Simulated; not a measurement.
Job for the program: R-r2SCAN/def2-TZVPP on CH4O (SMILES CO).

Input:
```yaml
crystal:
  periodic: [false, false, false]
  atoms:
    - {symbol: C, position_ang: [-0.62721853, 0.15448133, 0.15006270]}
    - {symbol: O, position_ang: [0.67917601, -0.24976569, -0.23097562]}
    - {symbol: H, position_ang: [-0.79618882, 0.04971723, 1.22835159]}
    - {symbol: H, position_ang: [-1.32373937, -0.50165497, -0.37044893]}
    - {symbol: H, position_ang: [-0.84388691, 1.18850600, -0.14333329]}
    - {symbol: H, position_ang: [1.30876610, 0.31860855, 0.21900234]}
basis:
  gaussian:
    orbitals: def2-TZVPP
hamiltonian:
  xc: {name: r2SCAN}
accuracy: high
phonons: {}
scf: {lower_state_search: off}
```

Output:

```
WARN dft: RAYON_NUM_THREADS=1 ignored (pool sized by the plan → 1); use --threads N
Functional definition: r2SCAN
these checks for a lower state are left out or cut short: stability, starts, cluster_reference, orbital_swaps, neighbouring_geometries, increment
integrals: 0.20 GiB planned
2233 factors; integrals over basis functions are off by at most 2.2e-9 eV
mean field: 0.45 GiB planned
mean field evaluation 1: about -3142.8330 eV, gradient 5.4e1 eV
mean field evaluation 2: about -3136.1221 eV, gradient 8.1e1 eV
mean field evaluation 4: about -3148.4874 eV, gradient 3.7e0 eV
mean field evaluation 8: about -3148.5155 eV, gradient 2.9e-2 eV
mean field evaluation 16: about -3148.5155 eV, gradient 5.5e-7 eV
mean field -3148.51553676 eV, -115.7058118355 hartree, gradient 6.1e-8 eV, S^2 0.000000; 0 other end points of the search recorded, 0 dependent functions left out
the calculation of the forces begins
reference -3148.51553745 eV, -115.7058118609 hartree; 9, 9 occupied and 109, 109 virtual orbitals, 2233 factors
these checks for a lower state are left out or cut short: stability, starts, cluster_reference, orbital_swaps, neighbouring_geometries, increment
integrals: 0.20 GiB planned
2233 factors; integrals over basis functions are off by at most 2.2e-9 eV
mean field: 0.45 GiB planned
mean field -3148.51536429 eV, -115.7058054973 hartree, gradient 2.2e-8 eV, S^2 0.000000; 0 other end points of the search recorded, 0 dependent functions left out
the calculation of the forces begins
reference -3148.51536498 eV, -115.7058055227 hartree; 9, 9 occupied and 109, 109 virtual orbitals, 2233 factors
these checks for a lower state are left out or cut short: stability, starts, cluster_reference, orbital_swaps, neighbouring_geometries, increment
integrals: 0.20 GiB planned
2233 factors; integrals over basis functions are off by at most 2.2e-9 eV
mean field: 0.45 GiB planned
mean field evaluation 32: about -3148.5154 eV, gradient 8.5e-5 eV
mean field -3148.51536382 eV, -115.7058054799 hartree, gradient 2.5e-8 eV, S^2 0.000000; 0 other end points of the search recorded, 0 dependent functions left out
the calculation of the forces begins
reference -3148.51536451 eV, -115.7058055054 hartree; 9, 9 occupied and 109, 109 virtual orbitals, 2233 factors
these checks for a lower state are left out or cut short: stability, starts, cluster_reference, orbital_swaps, neighbouring_geometries, increment
integrals: 0.20 GiB planned
2233 factors; integrals over basis functions are off by at most 2.2e-9 eV
mean field: 0.45 GiB planned
mean field -3148.51537951 eV, -115.7058060565 hartree, gradient 7.1e-9 eV, S^2 0.000000; 0 other end points of the search recorded, 0 dependent functions left out
the calculation of the forces begins
reference -3148.51538020 eV, -115.7058060820 hartree; 9, 9 occupied and 109, 109 virtual orbitals, 2233 factors
these checks for a lower state are left out or cut short: stability, starts, cluster_reference, orbital_swaps, neighbouring_geometries, increment
integrals: 0.20 GiB planned
2233 factors; integrals over basis functions are off by at most 2.2e-9 eV
mean field: 0.45 GiB planned
mean field -3148.51537948 eV, -115.7058060556 hartree, gradient 2.9e-8 eV, S^2 0.000000; 0 other end points of the search recorded, 0 dependent functions left out
the calculation of the forces begins
reference -3148.51538017 eV, -115.7058060810 hartree; 9, 9 occupied and 109, 109 virtual orbitals, 2233 factors
these checks for a lower state are left out or cut short: stability, starts, cluster_reference, orbital_swaps, neighbouring_geometries, increment
integrals: 0.20 GiB planned
2233 factors; integrals over basis functions are off by at most 2.1e-9 eV
mean field: 0.45 GiB planned
mean field -3148.51540312 eV, -115.7058069244 hartree, gradient 2.8e-8 eV, S^2 0.000000; 0 other end points of the search recorded, 0 dependent functions left out
the calculation of the forces begins
reference -3148.51540382 eV, -115.7058069498 hartree; 9, 9 occupied and 109, 109 virtual orbitals, 2233 factors
these checks for a lower state are left out or cut short: stability, starts, cluster_reference, orbital_swaps, neighbouring_geometries, increment
integrals: 0.20 GiB planned
2233 factors; integrals over basis functions are off by at most 2.2e-9 eV
mean field: 0.45 GiB planned
mean field evaluation 64: about -3148.5142 eV, gradient 2.3e-1 eV
mean field -3148.51540370 eV, -115.7058069458 hartree, gradient 2.4e-8 eV, S^2 0.000000; 0 other end points of the search recorded, 0 dependent functions left out
the calculation of the forces begins
reference -
[...]
.45 GiB planned
mean field -3148.51552112 eV, -115.7058112608 hartree, gradient 2.6e-8 eV, S^2 0.000000; 0 other end points of the search recorded, 0 dependent functions left out
the calculation of the forces begins
reference -3148.51552182 eV, -115.7058112863 hartree; 9, 9 occupied and 109, 109 virtual orbitals, 2233 factors
these checks for a lower state are left out or cut short: stability, starts, cluster_reference, orbital_swaps, neighbouring_geometries, increment
integrals: 0.20 GiB planned
2233 factors; integrals over basis functions are off by at most 2.2e-9 eV
mean field: 0.45 GiB planned
mean field -3148.51552110 eV, -115.7058112601 hartree, gradient 6.0e-9 eV, S^2 0.000000; 0 other end points of the search recorded, 0 dependent functions left out
the calculation of the forces begins
reference -3148.51552180 eV, -115.7058112855 hartree; 9, 9 occupied and 109, 109 virtual orbitals, 2233 factors
these checks for a lower state are left out or cut short: stability, starts, cluster_reference, orbital_swaps, neighbouring_geometries, increment
integrals: 0.20 GiB planned
2233 factors; integrals over basis functions are off by at most 2.2e-9 eV
mean field: 0.45 GiB planned
mean field evaluation 128: about -3148.5154 eV, gradient 1.3e-8 eV
mean field -3148.51544176 eV, -115.7058083444 hartree, gradient 1.3e-8 eV, S^2 0.000000; 0 other end points of the search recorded, 0 dependent functions left out
the calculation of the forces begins
reference -3148.51544246 eV, -115.7058083699 hartree; 9, 9 occupied and 109, 109 virtual orbitals, 2233 factors
these checks for a lower state are left out or cut short: stability, starts, cluster_reference, orbital_swaps, neighbouring_geometries, increment
integrals: 0.20 GiB planned
2233 factors; integrals over basis functions are off by at most 2.2e-9 eV
mean field: 0.45 GiB planned
mean field -3148.51544090 eV, -115.7058083128 hartree, gradient 2.7e-8 eV, S^2 0.000000; 0 other end points of the search recorded, 0 dependent functions left out
the calculation of the forces begins
reference -3148.51544160 eV, -115.7058083383 hartree; 9, 9 occupied and 109, 109 virtual orbitals, 2233 factors
these checks for a lower state are left out or cut short: stability, starts, cluster_reference, orbital_swaps, neighbouring_geometries, increment
integrals: 0.20 GiB planned
2233 factors; integrals over basis functions are off by at most 2.2e-9 eV
mean field: 0.45 GiB planned
mean field -3148.51546709 eV, -115.7058092751 hartree, gradient 7.0e-9 eV, S^2 0.000000; 0 other end points of the search recorded, 0 dependent functions left out
the calculation of the forces begins
reference -3148.51546778 eV, -115.7058093005 hartree; 9, 9 occupied and 109, 109 virtual orbitals, 2233 factors
these checks for a lower state are left out or cut short: stability, starts, cluster_reference, orbital_swaps, neighbouring_geometries, increment
integrals: 0.20 GiB planned
2233 factors; integrals over basis functions are off by at most 2.2e-9 eV
mean field: 0.45 GiB planned
mean field -3148.51546749 eV, -115.7058092896 hartree, gradient 7.3e-9 eV, S^2 0.000000; 0 other end points of the search recorded, 0 dependent functions left out
the calculation of the forces begins
reference -3148.51546818 eV, -115.7058093151 hartree; 9, 9 occupied and 109, 109 virtual orbitals, 2233 factors
these checks for a lower state are left out or cut short: stability, starts, cluster_reference, orbital_swaps, neighbouring_geometries, increment
integrals: 0.20 GiB planned
2233 factors; integrals over basis functions are off by at most 2.2e-9 eV
mean field: 0.45 GiB planned
mean field evaluation 160: about -3148.5155 eV, gradient 3.3e-7 eV
mean field -3148.51550333 eV, -115.7058106071 hartree, gradient 1.5e-8 eV, S^2 0.000000; 0 other end points of the search recorded, 0 dependent functions left out
the calculation of the forces begins
reference -3148.51550403 eV, -115.7058106325 hartree; 9, 9 occupied and 109, 109 virtual orbitals, 2233 factors
these checks for a lower state are left out or cut short: stability, starts, cluster_reference, orbital_swaps, neighbouring_geometries, increment
integrals: 0.20 GiB planned
2233 factors; integrals over basis functions are off by at most 2.2e-9 eV
mean field: 0.45 GiB planned
mean field -3148.51550336 eV, -115.7058106079 hartree, gradient 1.5e-8 eV, S^2 0.000000; 0 other end points of the search recorded, 0 dependent functions left out
the calculation of the forces begins
reference -3148.51550405 eV, -115.7058106333 hartree; 9, 9 occupied and 109, 109 virtual orbitals, 2233 factors
these checks for a lower state are left out or cut short: stability, starts, cluster_reference, orbital_swaps, neighbouring_geometries, increment
integrals: 0.20 GiB planned
2233 factors; integrals over basis functions are off by at most 2.2e-9 eV
mean field: 0.45 GiB planned
mean field -3148.51544105 eV, -115.7058083181 hartree, gradient 1.6e-8 eV, S^2 0.000000; 0 other end points of the search recorded, 0 dependent functions left out
the calculation of the forces begins
reference -3148.51544174 eV, -115.7058083435 hartree; 9, 9 occupied and 109, 109 virtual orbitals, 2233 factors
these checks for a lower state are left out or cut short: stability, starts, cluster_reference, orbital_swaps, neighbouring_geometries, increment
integrals: 0.20 GiB planned
2233 factors; integrals over basis functions are off by at most 2.1e-9 eV
mean field: 0.45 GiB planned
mean field -3148.51544051 eV, -115.7058082985 hartree, gradient 1.8e-8 eV, S^2 0.000000; 0 other end points of the search recorded, 0 dependent functions left out
the calculation of the forces begins
reference -3148.51544121 eV, -115.7058083239 hartree; 9, 9 occupied and 109, 109 virtual orbitals, 2233 factors
these checks for a lower state are left out or cut short: stability, starts, cluster_reference, orbital_swaps, neighbouring_geometries, increment
integrals: 0.20 GiB planned
2233 factors; integrals over basis functions are off by at most 2.2e-9 eV
mean field: 0.45 GiB planned
mean field evaluation 192: about -3148.5155 eV, gradient 1.2e-4 eV
mean field -3148.51549568 eV, -115.7058103256 hartree, gradient 1.4e-8 eV, S^2 0.000000; 0 other end points of the search recorded, 0 dependent functions left out
the calculation of the forces begins
reference -3148.51549637 eV, -115.7058103511 hartree; 9, 9 occupied and 109, 109 virtual orbitals, 2233 factors
these checks for a lower state are left out or cut short: stability, starts, cluster_reference, orbital_swaps, neighbouring_geometries, increment
integrals: 0.20 GiB planned
2233 factors; integrals over basis functions are off by at most 2.2e-9 eV
mean field: 0.45 GiB planned
mean field -3148.51549579 eV, -115.7058103298 hartree, gradient 1.6e-8 eV, S^2 0.000000; 0 other end points of the search recorded, 0 dependent functions left out
the calculation of the forces begins
reference -3148.51549648 eV, -115.7058103552 hartree; 9, 9 occupied and 109, 109 virtual orbitals, 2233 factors
Total energy: -3148.51553745 eV, -115.7058118609 hartree
Atom 0 at    -0.627219     0.154481     0.150063 Å, force    -0.000003     0.000019     0.000016 eV/Å
Atom 1 at     0.679176    -0.249766    -0.230976 Å, force     0.000022     0.000004     0.000003 eV/Å
Atom 2 at    -0.796189     0.049717     1.228352 Å, force     0.000001    -0.000001    -0.000010 eV/Å
Atom 3 at    -1.323739    -0.501655    -0.370449 Å, force    -0.000011    -0.000005    -0.000004 eV/Å
Atom 4 at    -0.843887     1.188506    -0.143333 Å, force     0.000001    -0.000010     0.000000 eV/Å
Atom 5 at     1.308766     0.318609     0.219002 Å, force    -0.000009    -0.000007    -0.000006 eV/Å
Dipole moment:    -0.058517     0.254848     0.213613 e Å
Vibrations: 308.50 1043.12 1084.96 1169.91 1376.04 1473.49 1491.20 1506.97 2980.42 3033.08 3114.26 3835.12 cm⁻¹, zero-point energy 1.389681 eV
Checks for a lower state left out: stability, starts, cluster_reference, orbital_swaps, neighbouring_geometries, increment
```

Self-consistency was reached.

Cost: about 120 core-seconds (a rough figure).
